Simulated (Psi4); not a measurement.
# N2H (dinitrogen monohydride) at UCCSD/aug-cc-pVDZ (sweep point 4)

What is the vertical electron affinity of N2H (dinitrogen monohydride) at UCCSD/aug-cc-pVDZ (sweep point 4)? 

The results are computed with Psi4 1.11.

2 further runs of the same task are left out: 1 that didn't finish, 1 set aside as unsound or not needed.

### 1 The structure to begin with

N2H has 3 atoms, charge 0, and is taken as a doublet. As SMILES, `[N]=N`. The coordinates come from a PBE0-D4/def2-TZVP relaxation.

Bond lengths: N1–N2 1.165 Å, N2–H3 1.057 Å. Angles: N1–N2–H3 117.5°.

### 2 The energy at UCCSD/aug-cc-pVDZ (sweep point 4)

Input file job.in:

```
memory 1600 MB

molecule molecule1 {
  0 2
  N      0.710530    -0.606720     0.326180
  N     -0.268660    -0.217710    -0.170100
  H     -0.441870     0.824430    -0.156080
  symmetry c1
}

set {
  reference       uhf
  puream          true
  scf_type        pk
  num_frozen_docc 2
  maxiter         100
}

result = energy("ccsd/aug-cc-pVDZ")
```

Command:

```
$ psi4 job.in job.out -n 1
```

job.out:

```text
Psi4 1.11 release

   => Loading Basis Set <=

    Name: AUG-CC-PVDZ
    Role: ORBITAL
    Keyword: BASIS

         ---------------------------------------------------------
                                   SCF
                              UHF Reference
                        1 Threads,   1525 MiB Core
         ---------------------------------------------------------

  ==> Geometry <==

    Molecular point group: c1
    Full point group: Cs

    Geometry (in Angstrom), charge = 0, multiplicity = 2:

       Center              X                  Y                   Z               Mass
    ------------   -----------------  -----------------  -----------------  -----------------
         N            0.572694111804    -0.238457488482    -0.000000000000    14.003074004430
         N           -0.524499599564     0.152185103070     0.000000000000    14.003074004430
         H           -0.669631433956     1.198698741178     0.000000000000     1.007825032230

  Running in c1 symmetry.

  Rotational constants: A =     22.24294  B =      1.57435  C =      1.47029 [cm^-1]
  Rotational constants: A = 666826.58938  B =  47197.89616  C =  44078.05721 [MHz]
  Nuclear repulsion =   27.719687010035415

  Charge       = 0
  Multiplicity = 2
  Electrons    = 15
  Nalpha       = 8
  Nbeta        = 7

  ==> Algorithm <==

  SCF Algorithm Type is PK.
  DIIS enabled.
  MOM disabled.
  Fractional occupation disabled.
  Guess Type is SAD.
  Energy threshold   = 1.00e-08
  Density threshold  = 1.00e-08
  Integral threshold = 1.00e-12

  ==> Primary Basis <==

  Basis Set: AUG-CC-PVDZ
    Blend: AUG-CC-PVDZ
    Number of shells: 23
    Number of basis functions: 55
    Number of Cartesian functions: 59
    Spherical Harmonics?: true
    Max angular momentum: 2

  ==> Integral Setup <==

  Using in-core PK algorithm.
   Calculation information:
      Number of atoms:                   3
      Number of AO shells:              23
      Number of primitives:             57
      Number of atomic orbitals:        59
      Number of basis functions:        55

      Integral cutoff                 1.00e-12
      Number of threads:                 1

  Performing in-core PK
  Using 2373140 doubles for integral storage.
  We computed 38226 shell quartets total.
  Whereas there are 38226 unique shell quartets.

  ==> DiskJK: Disk-Based J/K Matrices <==

    J tasked:                  Yes
    K tasked:                  Yes
    wK tasked:                  No
    Memory [MiB]:             1144
    Schwarz Cutoff:          1E-12

  Minimum eigenvalue in the overlap matrix is 2.0278883955E-04.
  Reciprocal condition number of the overlap matrix is 3.5789230377E-05.
    Using symmetric orthogonalization.

  ==> Pre-Iterations <==

  SCF Guess: Superposition of Atomic Densities via on-the-fly atomic UHF (no occupation information).

   -------------------------
    Irrep   Nso     Nmo
   -------------------------
     A         55      55
   -------------------------
    Total      55      55
   -------------------------

  ==> Iterations <==

                        Total Energy        Delta E     RMS |[F,P]|

   @UHF iter SAD:  -108.63818600047070   -1.08638e+02   0.00000e+00
   @UHF iter   1:  -109.40834507218679   -7.70159e-01   3.77018e-03 DIIS/ADIIS
   @UHF iter   2:  -109.43666442084179   -2.83193e-02   1.69875e-03 DIIS/ADIIS
   @UHF iter   3:  -109.44150719351477   -4.84277e-03   8.19584e-04 DIIS/ADIIS
   @UHF iter   4:  -109.44357936202948   -2.07217e-03   4.57524e-04 DIIS/ADIIS
   @UHF iter   5:  -109.44457729218644   -9.97930e-04   2.63375e-04 DIIS/ADIIS
   @UHF iter   6:  -109.44528547015753   -7.08178e-04   1.67515e-04 DIIS/ADIIS
   @UHF iter   7:  -109.44565965536886   -3.74185e-04   1.26909e-04 DIIS/ADIIS
   @UHF iter   8:  -109.44592410842627   -2.64453e-04   1.10307e-04 DIIS/ADIIS
   @UHF iter   9:  -109.44623058768755   -3.06479e-04   9.32491e-05 DIIS
   @UHF iter  10:  -109.44673804319960   -5.07456e-04   3.41909e-05 DIIS
   @UHF iter  11:  -109.44675918739115   -2.11442e-05   1.42970e-05 DIIS
   @UHF iter  12:  -109.44676311242090   -3.92503e-06   6.38910e-06 DIIS
   @UHF iter  13:  -109.44676348809642   -3.75676e-07   2.52123e-06 DIIS
   @UHF iter  14:  -109.44676354092391   -5.28275e-08   5.52343e-07 DIIS
   @UHF iter  15:  -109.44676354282107   -1.89716e-09   1.87063e-07 DIIS
   @UHF iter  16:  -109.44676354299014   -1.69067e-10   7.29693e-08 DIIS
   @UHF iter  17:  -109.44676354306152   -7.13811e-11   2.85261e-08 DIIS
   @UHF iter  18:  -109.44676354306867   -7.14806e-12   1.38199e-08 DIIS
   @UHF iter  19:  -109.44676354307134   -2.67164e-12   5.86081e-09 DIIS
  Energy and wave function converged.

  ==> Post-Iterations <==

   @Spin Contamination Metric:   9.553888336E-02
   @S^2 Expected:                7.500000000E-01
   @S^2 Observed:                8.455388834E-01
   @S   Expected:                5.000000000E-01
   @S   Observed:                5.000000000E-01

    Orbital Energies [Eh]
    ---------------------

    Alpha Occupied:

       1A    -15.672544     2A    -15.654218     3A     -1.432751
       4A     -0.915209     5A     -0.716262     6A     -0.638185
       7A     -0.573862     8A     -0.388946

    Alpha Virtual:

       9A      0.036165    10A      0.106013    11A      0.106448
      12A      0.144328    13A      0.156614    14A      0.184567
      15A      0.195659    16A      0.205840    17A      0.238374
      18A      0.299793    19A      0.332737    20A      0.376036
      21A      0.414425    22A      0.561973    23A      0.650844
      24A      0.671489    25A      0.693211    26A      0.722359
      27A      0.786101    28A      0.812761    29A      0.850537
      30A      0.913813    31A      0.942294    32A      0.971379
      33A      0.991852    34A      1.128139    35A      1.181723
      36A      1.242114    37A      1.274528    38A      1.380881
      39A      1.397618    40A      1.873183    41A      1.898557
      42A      2.029241    43A      2.174203    44A      2.196210
      45A      2.216287    46A      2.341726    47A      2.359549
      48A      2.478342    49A      2.704998    50A      2.862273
      51A      2.908913    52A      3.092464    53A      3.102312
      54A      3.297876    55A      3.487887

    Beta Occupied:

       1A    -15.661807     2A    -15.634061     3A     -1.393776
       4A     -0.856719     5A     -0.617105     6A     -0.568123
       7A     -0.549635

    Beta Virtual:

       8A      0.036434     9A      0.104338    10A      0.112914
      11A      0.123728    12A      0.146919    13A      0.152523
      14A      0.185866    15A      0.208960    16A      0.237194
      17A      0.254279    18A      0.324740    19A      0.345809
      20A      0.377303    21A      0.425033    22A      0.562125
      23A      0.664998    24A      0.685276    25A      0.715149
      26A      0.733144    27A      0.808607    28A      0.819191
      29A      0.875545    30A      0.916133    31A      0.972333
      32A      1.004264    33A      1.005081    34A      1.130608
      35A      1.216875    36A      1.271381    37A      1.312079
      38A      1.402311    39A      1.418380    40A      1.884904
      41A      1.913743    42A      2.040081    43A      2.191485
      44A      2.221290    45A      2.226179    46A      2.375034
      47A      2.418069    48A      2.538614    49A      2.722767
      50A      2.893233    51A      2.925756    52A      3.108853
      53A      3.122025    54A      3.311715    55A      3.506667

    Final Occupation by Irrep:
              A
    DOCC [     7 ]
    SOCC [     1 ]
    NA   [     8 ]
    NB   [     7 ]

  @UHF Final Energy:  -109.44676354307134

   => Energetics <=

    Nuclear Repulsion Energy =             27.7196870100354147
    One-Electron Energy =                -203.0596981882544583
    Two-Electron Energy =                  65.8932476351477021
    Total Energy =                       -109.4467635430713415

  UHF NO Occupations:
  HONO-2 :    6  A 1.9938299
  HONO-1 :    7  A 1.9612262
  HONO-0 :    8  A 1.0000000
  LUNO+0 :    9  A 0.0387738
  LUNO+1 :   10  A 0.0061701
  LUNO+2 :   11  A 0.0022772
  LUNO+3 :   12  A 0.0009165

Computation Completed

Properties will be evaluated at   0.000000,   0.000000,   0.000000 [a0]

Properties computed using the SCF density matrix

 Multipole Moments:

 ------------------------------------------------------------------------------------
     Multipole            Electronic (a.u.)      Nuclear  (a.u.)        Total (a.u.)
 ------------------------------------------------------------------------------------

 L = 1.  Multiply by 2.5417464519 to convert [e a0] to [Debye]
 Dipole X            :          0.3964272           -0.6278990           -0.2314718
 Dipole Y            :         -0.4026737            1.1239941            0.7213203
 Dipole Z            :          0.0000000            0.0000000            0.0000000
 Magnitude           :                                                    0.7575501

 ------------------------------------------------------------------------------------

	total time  =          1 seconds =       0.02 minutes
 MINTS: Wrapper to libmints.

   Calculation information:
      Number of threads:                 1
      Number of atoms:                   3
      Number of AO shells:              23
      Number of SO shells:              23
      Number of primitives:             57
      Number of atomic orbitals:        59
      Number of basis functions:        55

      Number of irreps:                  1
      Integral cutoff                 1.00e-12
      Number of functions per irrep: [  55 ]

 OEINTS: Overlap, kinetic, potential, dipole, and quadrupole integrals
         stored in file 35.

      Computing two-electron integrals...done
      Computed 584494 non-zero two-electron integrals.
        Stored in file 33.

	Wfn Parameters:
	--------------------
	Wavefunction         = CCSD
	Number of irreps     = 1
	Number of MOs        = 55
	Number of active MOs = 53
	AO-Basis             = NONE
	Semicanonical        = false
	Reference            = UHF
	Print Level          = 1

	IRREP	# MOs	# FZDC	# DOCC	# SOCC	# VIRT	# FZVR
	-----	-----	------	------	------	------	------
	 A	   55	    2	    5	    1	    47	    0
	Transforming integrals...
	IWL integrals will be deleted.
	(OO|OO)...
	Presorting SO-basis two-electron integrals.
	Sorting File: SO Ints (nn|nn) nbuckets = 1
	Constructing frozen core operators
	Starting AA/AB first half-transformation.
	Sorting AA/AB half-transformed integrals.
	Starting BB first half-transformation.
	Sorting BB half-transformed integrals.
	First half integral transformation complete.
	Starting AA second half-transformation.
	Starting AB second half-transformation.
	Starting BB second half-transformation.
	Two-electron integral transformation complete.
	(OO|OV)...
	Starting AA second half-transformation.
	Starting AB second half-transformation.
	Starting BB second half-transformation.
	Two-electron integral transformation complete.
	(OO|VV)...
	Starting AA second half-transformation.
	Starting AB second half-transformation.
	Starting BB second half-transformation.
	Two-electron integral transformation complete.
	(OV|OO)...
	Starting AA/AB first half-transformation.
	Sorting AA/AB half-transformed integrals.
	Starting BB first half-transformation.
	Sorting BB half-transformed integrals.
	First half integral transformation complete.
	Starting AA second half-transformation.
	Starting AB second half-transformation.
	Starting BB second half-transformation.
	Two-electron integral transformation complete.
	(OV|OV)...
	Starting AA second half-transformation.
	Starting AB second half-transformation.
	Starting BB second half-transformation.
	Two-electron integral transformation complete.
	(OV|VV)...
	Starting AA second half-transformation.
	Starting AB second half-transformation.
	Starting BB second half-transformation.
	Two-electron integral transformation complete.
	(VV|OO)...
	Starting AA/AB first half-transformation.
	Sorting AA/AB half-transformed integrals.
	Starting BB first half-transformation.
	Sorting BB half-transformed integrals.
	First half integral transformation complete.
	Starting AA second half-transformation.
	Starting AB second half-transformation.
	Starting BB second half-transformation.
	Two-electron integral transformation complete.
	(VV|OV)...
	Starting AA second half-transformation.
	Starting AB second half-transformation.
	Starting BB second half-transformation.
	Two-electron integral transformation complete.
	(VV|VV)...
	Starting AA second half-transformation.
	Starting AB second half-transformation.
	Starting BB second half-transformation.
	Two-electron integral transformation complete.
	Frozen core energy     =   -101.92893454434613

	Size of irrep 0 of <AB|CD> integrals:      1.169 (MW) /      9.348 (MB)
	Total:                                     1.169 (MW) /      9.348 (MB)

	Size of irrep 0 of <ab|cd> integrals:      1.272 (MW) /     10.179 (MB)
	Total:                                     1.272 (MW) /     10.179 (MB)

	Size of irrep 0 of <Ab|Cd> integrals:      5.090 (MW) /     40.716 (MB)
	Total:                                     5.090 (MW) /     40.716 (MB)

	Size of irrep 0 of <IA|BC> integrals:      0.623 (MW) /      4.984 (MB)
	Total:                                     0.623 (MW) /      4.984 (MB)

	Size of irrep 0 of <ia|bc> integrals:      0.553 (MW) /      4.424 (MB)
	Total:                                     0.553 (MW) /      4.424 (MB)

	Size of irrep 0 of <Ia|Bc> integrals:      0.650 (MW) /      5.198 (MB)
	Total:                                     0.650 (MW) /      5.198 (MB)

	Size of irrep 0 of <iA|bC> integrals:      0.530 (MW) /      4.241 (MB)
	Total:                                     0.530 (MW) /      4.241 (MB)

	Size of irrep 0 of tIjAb amplitudes:       0.068 (MW) /      0.541 (MB)
	Total:                                     0.068 (MW) /      0.541 (MB)

	Nuclear Rep. energy          =     27.71968701003541
	SCF energy                   =   -109.44676354307134
	One-electron energy          =    -61.82445862146370
	Two-electron (AA) energy     =      6.60526677836716
	Two-electron (BB) energy     =      4.46717348976008
	Two-electron (AB) energy     =     15.51450234457494
	Two-electron energy          =     26.58694261270219
	Reference energy             =   -109.44676354307222

	total time  =          2 seconds =       0.03 minutes
            **************************
            *                        *
            *        CCENERGY        *
            *                        *
            **************************

    Nuclear Rep. energy (wfn)     =   27.719687010035415
    SCF energy          (wfn)     = -109.446763543071341
    Reference energy    (file100) = -109.446763543072223

    Input parameters:
    -----------------
    Wave function   =     CCSD
    Reference wfn   =     UHF
    Brueckner       =     No
    Memory (Mbytes) =     1600.0
    Maxiter         =    100
    R_Convergence   =     1.0e-07
    E_Convergence   =     1.0e-06
    Restart         =     Yes
    DIIS            =     Yes
    AO Basis        =     NONE
    ABCD            =     NEW
    Cache Level     =     2
    Cache Type      =     LRU
    Print Level     =     1
    Num. of threads =     1
    # Amps to Print =     10
    Print MP2 Amps? =     No
    Analyze T2 Amps =     No
    Print Pair Ener =     No
    Local CC        =     No
    SCS-MP2         =     False
    SCSN-MP2        =     False
    SCS-CCSD        =     False

MP2 correlation energy -0.3012661204154147
                Solving CC Amplitude Equations
                ------------------------------
  Iter             Energy              RMS        T1Diag      D1Diag    New D1Diag    D2Diag
  ----     ---------------------    ---------   ----------  ----------  ----------   --------
     0        -0.301266120415415    0.000e+00    0.000000    0.000000    0.000000    0.000000
     1        -0.306862819006596    9.010e-02    0.022805    0.000000    0.000000    0.000000
     2        -0.320081452306327    3.778e-02    0.031461    0.000000    0.000000    0.000000
     3        -0.325255170384731    2.687e-02    0.045170    0.000000    0.000000    0.000000
     4        -0.325665973381457    1.171e-02    0.053077    0.000000    0.000000    0.000000
     5        -0.325790499613933    4.037e-03    0.055372    0.000000    0.000000    0.000000
     6        -0.325825152559885    1.359e-03    0.055771    0.000000    0.000000    0.000000
     7        -0.325831075896076    4.555e-04    0.055822    0.000000    0.000000    0.000000
     8        -0.325830676566567    2.043e-04    0.055825    0.000000    0.000000    0.000000
     9        -0.325829141926056    9.390e-05    0.055824    0.000000    0.000000    0.000000
    10        -0.325830951242718    4.098e-05    0.055822    0.000000    0.000000    0.000000
    11        -0.325831183643947    1.342e-05    0.055824    0.000000    0.000000    0.000000
    12        -0.325831672339123    5.295e-06    0.055823    0.000000    0.000000    0.000000
    13        -0.325831770690730    2.528e-06    0.055824    0.000000    0.000000    0.000000
    14        -0.325831753643289    1.138e-06    0.055824    0.000000    0.000000    0.000000
    15        -0.325831757620413    5.170e-07    0.055824    0.000000    0.000000    0.000000
    16        -0.325831749388563    2.209e-07    0.055824    0.000000    0.000000    0.000000
    17        -0.325831749820507    7.725e-08    0.055824    0.000000    0.000000    0.000000

    Iterations converged.

    Largest TIA Amplitudes:
              4   2        -0.0774067518
              4   8        -0.0519376901
              4   4         0.0282761714
              5   9         0.0249854690
              4  25         0.0224716882
              5   6        -0.0207406387
              4  11        -0.0175031178
              2   9        -0.0145539918
              5   0         0.0123705908
              3   7        -0.0118099936

    Largest Tia Amplitudes:
              3   3         0.0687821881
              3   9         0.0573328677
              4   2        -0.0541138816
              4   1         0.0479903115
              4   8        -0.0409864537
              4  11        -0.0236857114
              4  10         0.0214077850
              3  26         0.0208936617
              2   2         0.0206177247
              2   1        -0.0199658096

    Largest TIJAB Amplitudes:
      5   4  16   2        -0.0098243198
      4   1  14   2        -0.0095724409
      4   3  17   2         0.0093491011
      4   3  16   2        -0.0089948101
      4   3  26   2         0.0087716322
      4   3  28   2        -0.0087376399
      5   4  27   2        -0.0081897412
      4   3  26  25         0.0076342425
      4   2   9   2         0.0074010355
      4   3  28   8        -0.0072878774

    Largest Tijab Amplitudes:
      4   3   3   2        -0.0161357277
      4   3   3   1         0.0139982128
      4   3   9   2        -0.0138125814
      4   3   8   3         0.0126212138
      4   3   9   1         0.0124285935
      4   3   9   8        -0.0115311337
      4   3  11   3         0.0105647300
      3   1  15   3         0.0101371494
      3   2   3   2        -0.0093025379
      4   3  11   9         0.0092460931

    Largest TIjAb Amplitudes:
      4   3   2   3        -0.0704317007
      4   3   2   9        -0.0633489933
      4   3   8   3        -0.0530544271
      4   3   8   9        -0.0481178916
      4   4   2   2         0.0274208082
      4   4   2   1        -0.0269221581
      4   4   2   8         0.0240877184
      4   4   8   1        -0.0202687874
      4   4   8   2         0.0198266261
      4   3   2  24        -0.0197945085

    SCF energy       (wfn)                    = -109.446763543071341
    Reference energy (file100)                = -109.446763543072223

    Opposite-spin MP2 correlation energy      =   -0.221841147142435
    Same-spin MP2 correlation energy          =   -0.079424973272980
    Singles MP2 correlation energy            =   -0.000000000000000
    MP2 correlation energy                    =   -0.301266120415415
      * MP2 total energy                      = -109.748029663487642

    Opposite-spin CCSD correlation energy     =   -0.255932883895176
    Same-spin CCSD correlation energy         =   -0.069898865925332
    Singles CCSD correlation energy           =    0.000000000000001
    CCSD correlation energy                   =   -0.325831749820507
      * CCSD total energy                     = -109.772595292892731

    Psi4 run time: 0:00:08.73
```

Run time: 11 s. Hardware: 1 thread of Intel Xeon at 2.70GHz, shared host; peak memory 0.27 GiB.

(Part 1 of 2 ends here.)
